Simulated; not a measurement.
# HCl, singlet along the distance Cl1-H2

Starting geometry (PBE0/def2-TZVP stationary point for this spin):

```json
{"atom": "Cl", "x (Å)": "0.0000", "y (Å)": "0.0000", "z (Å)": "0.0000"}
{"atom": "H", "x (Å)": "0.0000", "y (Å)": "0.0000", "z (Å)": "1.2788"}
```

From there H2 moves along the line of the two atoms named below, all else staying in place; atoms are numbered as listed. Energies are in kcal/mol, counted from the starting geometry at the same level.

Basis cc-pVDZ. Only valence electrons are correlated (noble-gas cores frozen). R marks a restricted (for open shells ROHF) determinant, U an unrestricted one. Active spaces: valence = (8e, 5o) chosen from the atoms' valence shells.

Unrestricted rows (U) aren't spin-pure: their determinants' ⟨S²⟩ exceeds S(S+1) by up to 1.01, so they mix in states of higher spin. Runs in a small pair space aren't shown, since their orbitals change along the scan. A value is left out where its run failed or describes another state than the reference as far as symmetry and spin tell, or, spin-broken singlets apart, can't be checked.

Full CI is exact within this basis and frozen core; it isn't the basis-set limit. The frozen core follows each run's orbitals, which can shift R against U totals by a few meV.

| distance Cl1-H2 (Å) | full CI | unpaired electrons (full CI) | error CISD | error RCCSD | error UCCSD | error RCCSD(T) | error UCCSD(T) | error MRCISD+Q (valence space) |
| --- | --- | --- | --- | --- | --- | --- | --- | --- |
| 1.033 | 41.7 | 0.02 | -0.6 | -0.2 | -0.2 | 0.0 | 0.0 | 0.0 |
| 1.161 | 8.0 | 0.03 | -0.3 | -0.1 | -0.1 | 0.0 | 0.0 | 0.0 |
| 1.279 | 0.0 | 0.03 | 0.0 | 0.0 | 0.0 | 0.0 | 0.0 | 0.0 |
| 1.429 | 5.6 | 0.04 | 0.5 | 0.2 | 0.2 | 0.0 | 0.0 | 0.0 |
| 1.548 | 15.9 | 0.05 | 1.0 | 0.4 | 0.4 | 0.1 | 0.1 | 0.0 |
| 1.760 | 37.6 | 0.09 | 2.4 | 1.0 | – | 0.2 | – | 0.0 |
| 2.048 | 63.6 | 0.27 | 5.6 | 2.3 | 3.7 | 0.4 | 1.5 | 0.0 |
| 2.329 | 80.6 | 0.66 | 10.2 | 4.2* | 5.1 | 0.3* | 3.3 | -0.1 |
| 2.756 | 92.9 | 1.41 | 18.4 | 7.3* | 2.4 | -1.2* | 2.8 | -0.2 |
| 3.535 | 97.7 | 1.95 | 28.9 | 10.6* | -0.5 | -6.8* | 0.2 | -0.3 |
| 4.326 | 98.2 | 2.01 | 32.9 | 11.7* | -0.8 | -10.8* | -0.1 | -0.3 |

An asterisk marks runs whose energy the program itself flagged as in doubt.

Unpaired electrons are Σ n²(2−n)² over natural occupations. Errors are those of relative energies. In total energy the starting point itself misses full CI by: CISD 5.7, RCCSD 1.8, UCCSD 1.8, RCCSD(T) 0.3, UCCSD(T) 0.3, MRCISD+Q (valence space) -0.2 kcal/mol.

Spread of the error over the points with a reference, to 4.326 Å (largest less smallest): MRCISD+Q (valence space) 0.3, UCCSD(T) 3.4 (10 of 11 points), UCCSD 5.9 (10 of 11 points), RCCSD(T) 11.2, RCCSD 11.9, CISD 33.4 kcal/mol.

Going outwards, the relative energy of UCCSD first misses by more than 1.0 kcal/mol at 2.048 Å.

Going outwards, the relative energy of UCCSD(T) first misses by more than 1.0 kcal/mol at 2.048 Å.

UCCSD is close again at 4.326 Å (-0.8 kcal/mol) but misses by 5.1 kcal/mol at 2.329 Å, where its determinant is a mixture of spins (⟨S²⟩ 0.86). MRCISD+Q (valence space) stays parallel to the reference within 0.3 kcal/mol over the points shown. RCCSD(T) turns over: its perturbative term grows as the gap closes, and it ends 10.8 kcal/mol too low at 4.326 Å. CISD is cut at a fixed excitation level from one determinant, and lies 32.9 kcal/mol too high at 4.326 Å.

Time and hardware: 255 timed runs behind this (inputs of 2 atoms) took 0.12 to 45 s of wall time each (median 0.6 s), on one thread of Arm Neoverse V1. For example: PBE0/cc-pVDZ (17 runs), 0.24 to 2.9 s each; PBE/cc-pVDZ (11 runs), 0.24 to 2.8 s each; CCSD(T)/cc-pVDZ (17 runs), 0.18 to 1.8 s each. Launch command: `dft run in.yaml --threads 1 --pin off --events-out ev --progress --plain --max-ram 2393MiB`. The times give a sense of scale, and aren't a controlled comparison. The hosts were shared, so the times are rough. The program was a development build.
